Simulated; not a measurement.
in.yaml

```yaml
crystal:
  periodic: [false, false, false]
  atoms:
    - {symbol: Ta, position_ang: [0.000000, 0.000000, 0.000000]}
    - {symbol: O, position_ang: [0.000000, 0.000000, 1.683400]}
basis:
  gaussian: {orbitals: def2-SVP}
total_charge: 1
magnetization: {spin_polarized: false, initial_magnetization: 2}
correlation: {method: sc_nevpt2, electrons: all, active_space: {window: {electrons: 4, orbitals: 4}, states: [{multiplicity: 3, irrep: E1u, weights: [1]}]}}
scf: {lower_state_search: light}
```

```sh
$ dft run in.yaml --threads 1 --pin off --events-out ev --progress --plain --max-ram 2393MiB
```

Q: One thing in this input was set wrong on purpose, beside settings that are merely unusual. What is the gravest fault, and what does the program do?

A: Irrep not in the group. How the run ends: stopped by an error.
```
808 factors; integrals over basis functions are off by at most 1.7e-7 eV
mean field evaluation 1: about -3543.6316 eV, gradient 9.1e1 eV
mean field evaluation 2: about -3543.7263 eV, gradient 9.0e1 eV
mean field evaluation 4: about -3558.9243 eV, gradient 3.4e1 eV
mean field evaluation 8: about -3561.5952 eV, gradient 3.4e-1 eV
mean field evaluation 16: about -3561.6581 eV, gradient 7.4e-6 eV
mean field evaluation 32: about -3561.5799 eV, gradient 8.3e-1 eV
mean field evaluation 64: about -3557.9494 eV, gradient 2.7e-2 eV
mean field evaluation 96: about -3551.9855 eV, gradient 3.9e1 eV
mean field evaluation 128: about -3552.8421 eV, gradient 4.6e1 eV
mean field evaluation 160: about -3557.0199 eV, gradient 4.5e0 eV
mean field evaluation 192: about -3560.9426 eV, gradient 2.2e-1 eV
mean field evaluation 224: about -3560.9994 eV, gradient 7.9e-1 eV
mean field -3561.65811784 eV, -130.8885216521 hartree, gradient 7.4e-6 eV, S^2 2.000000; 7 other end points of the search recorded, 0 dependent functions left out
reference -3561.65811784 eV, -130.8885216521 hartree; 11, 9 occupied and 35, 37 virtual orbitals, 808 factors
Error: the irrep E1u is not accepted for these orbitals, which take A1, B1, B2, A2, or 1 to 4
```

Run time: the calculation behind this (2 atoms in its input) lasted 1.1 s of wall time on one thread of Intel Xeon 6975P-C. The host was shared, so the time is rough. The program was a development build.
